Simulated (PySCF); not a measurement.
# One shape, several levels: BH5Si (BH2(SiH3))

Aim: a comparison of 4 runs (RPA@PBE/STO-6G, MP2/STO-6G, BCCD(T)/STO-6G, CISD/STO-6G) of BH5Si (BH2(SiH3)). Input form: a Python script.

The results are computed with PySCF 2.14.0.

## Step 1: Starting point

BH5Si: 7 atoms, total charge 0, spin state singlet. SMILES: `[H]B([H])[SiH3]`. The start is not the relaxed shape. At this shape the atoms don't form one bonded unit as the SMILES string has it.

Bond lengths: B1–Si4 1.956 Å, B1–H2 1.170 Å, B1–H3 1.170 Å, Si4–H5 1.472 Å, Si4–H6 1.472 Å. Angles: B1–Si4–H5 115.1°, B1–Si4–H6 115.2°, H2–B1–Si4 121.7°, H3–B1–Si4 121.7°, H5–Si4–H6 104.4°, H2–B1–H3 116.6°.

## Step 2: A single-point energy at RPA@PBE/STO-6G (run 1)

The input, job.py:

```python
from pyscf import gto, dft
from pyscf.gw.rpa import RPA

mol = gto.Mole()
mol.atom = '''
B      1.649933     3.088791     3.113881
H      3.860157     3.161300     3.154397
H      0.598641     5.032224     3.011912
Si    -0.189186    -0.117186     3.137389
H     -2.713993    -0.018429     4.298796
H      1.092445    -2.207620     4.450125
H     -1.150824    -2.181897    -2.550790
'''
mol.spin = 0
mol.charge = 0
mol.verbose = 3
mol.unit = 'bohr'
mol.max_memory = 1860
mol.basis = 'sto-6g'
mol.build()

myscf = dft.RKS(mol, xc='pbe')
myscf.conv_tol = 1e-10
myscf.grids.level = 5
myscf.kernel()
if not myscf.converged:
    myscf = myscf.newton().run(myscf.mo_coeff, myscf.mo_occ)

rpa = RPA(myscf, frozen=6)
rpa.kernel()
e_exx = myscf.to_hf().energy_tot(myscf.make_rdm1())
etot = e_exx + rpa.e_corr
print('E(%s) = %.9f' % ('PBE', etot))
```

Launch:

```console
OMP_NUM_THREADS=1 python job.py
```

The program printed:

```text
converged SCF energy = -315.760909199084

WARN: Even tempered Gaussians are generated as DF auxbasis for  H B Si

E(RPA) = -315.363706825401  E_corr = -0.307680615223201  E_hf = -315.056026210177
E(PBE) = -315.362332844
```

It took 8.7 s on 1 thread of Arm Neoverse V1, shared host; peak memory 0.2 GiB.

## Step 3: The energy at MP2/STO-6G (run 2)

The input, run.py:

```python
from pyscf import gto, mp

mol = gto.Mole()
mol.atom = '''
B    0.873107   1.634518   1.647795
H    2.042707   1.672888   1.669235
H    0.316787   2.662938   1.593835
Si  -0.100113  -0.062012   1.660235
H   -1.436183  -0.009752   2.274825
H    0.578097  -1.168222   2.354905
H   -0.608990  -1.154610  -1.349820
'''
mol.verbose = 3
mol.max_memory = 1860
mol.basis = 'sto-6g'
mol.charge = 0
mol.build()

calc0 = mol.RHF()
calc0.conv_tol = 1e-10
calc0.kernel()
if not calc0.converged:
    calc0 = calc0.newton().run(calc0.mo_coeff, calc0.mo_occ)

pt = mp.MP2(calc0, frozen=6).run()
e_final = pt.e_tot
print('E(%s) = %.9f' % ('MP2', e_final))
```

Launch:

```console
OMP_NUM_THREADS=1 python run.py
```

The program printed:

```text
converged SCF energy = -315.071791029972
E(RMP2) = -315.240589614835  E_corr = -0.168798584862657
E(SCS-RMP2) = -315.268810038615  E_corr = -0.197019008642542
E(MP2) = -315.240589615
```

Run time: 1.1 s. Hardware: 1 thread of Arm Neoverse V1, shared host; peak memory 0.12 GiB.

Run 3 isn't shown in full; the table further down has it.

## Step 4: A single-point energy at CISD/STO-6G (run 4)

The input, input.py:

```python
from pyscf import gto, scf, ci

molecule = gto.Mole()
molecule.atom = '''
B        0.873107       1.634518       1.647795
H        2.042707       1.672888       1.669235
H        0.316787       2.662938       1.593835
Si      -0.100113      -0.062012       1.660235
H       -1.436183      -0.009752       2.274825
H        0.578097      -1.168222       2.354905
H       -0.608990      -1.154610      -1.349820
'''
molecule.basis = 'sto-6g'
molecule.spin = 0
molecule.verbose = 3
molecule.max_memory = 1860
molecule.build()

mf = scf.RHF(molecule)
mf.conv_tol = 1e-10
mf.kernel()
if not mf.converged:
    mf = mf.newton().run(mf.mo_coeff, mf.mo_occ)

cisd = ci.CISD(mf, frozen=6)
cisd.kernel()
e_final = cisd.e_tot
print('E(%s) = %.9f' % ('CISD', e_final))
```

Launch:

```console
OMP_NUM_THREADS=1 python input.py
```

The program printed:

```text
converged SCF energy = -315.071791029972
E(RCISD) = -315.2948410700831  E_corr = -0.2230500401111859
E(CISD) = -315.294841070
```

Run time: 1 s. Hardware: 1 thread of Arm Neoverse V1, shared host; peak memory 0.1 GiB.

## Step 5: Overview of the runs

| run | level | integration grid | energy (Eh) | dipole moment (D) of the reference | HOMO energy (eV) | LUMO energy (eV) | wall time |
| --- | --- | --- | --- | --- | --- | --- | --- |
| 1 | RPA@PBE/STO-6G | 5 | -315.362333 | 0.78 | -3.11 | -2.17 | 8.7 s |
| 2 | MP2/STO-6G | – | -315.240590 | 1.85 | -4.19 | 1.88 | 1.1 s |
| 3 | BCCD(T)/STO-6G | – | -315.337738 | – | – | – | 1.7 s |
| 4 | CISD/STO-6G | – | -315.294841 | 1.85 | -4.19 | 1.88 | 1 s |

## Step 6: Results

```
                                          quantity          value
                               run 4: total energy  -315.29484 Eh
       run 4: dipole moment (Hartree–Fock density)         1.85 D
        run 4: HOMO energy (Hartree–Fock orbitals)       -4.19 eV
        run 4: LUMO energy (Hartree–Fock orbitals)        1.88 eV
      run 4: HOMO–LUMO gap (Hartree–Fock orbitals)        6.07 eV
run 4: correlation energy (6 core orbitals frozen)     -223.1 mEh
```

**Reading.** All runs together took 13 s, the longest 8.7 s.
